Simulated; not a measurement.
Band gap of Bi2Te2Se (R-3m, No. 166; cell taken from a computed entry) at several levels of theory

No measured value is used here.

```
level (code)               value (eV)
--------------------  ---------------
LDA                     0.00
PBEsol+SOC   0.23 (indirect)
r²SCAN+SOC   0.29 (indirect)
HSE06+SOC    0.34 (indirect)
PBE0                    0.93
G0W0@PBEsol             0.89
```

Computed values are for a static lattice. Spin–orbit coupling is included only where a level's name says +SOC; with heavier elements it mostly lowers gaps and can invert bands. A gap of zero means that the bands touch or overlap; how far they overlap is not shown.  G0W0@PBEsol: filled d or f shells below the valence bands can shift G0W0 gaps through exchange with them, which wasn't tested here. G0W0@PBEsol: a quasiparticle level at a band edge is in doubt. Values are at the PBEsol cell; G0W0@PBEsol is at another computed cell, whose quintuple layers repeat every 10.59 Å along c instead of 9.95 Å, so its difference from the other rows mixes the effects of method and structure. Cutoffs and k meshes differ between the levels. The program's density-functional and Hartree–Fock values are scalar-relativistic unless marked +SOC, with PAW data made under PBE.

The program is a first-principles code.
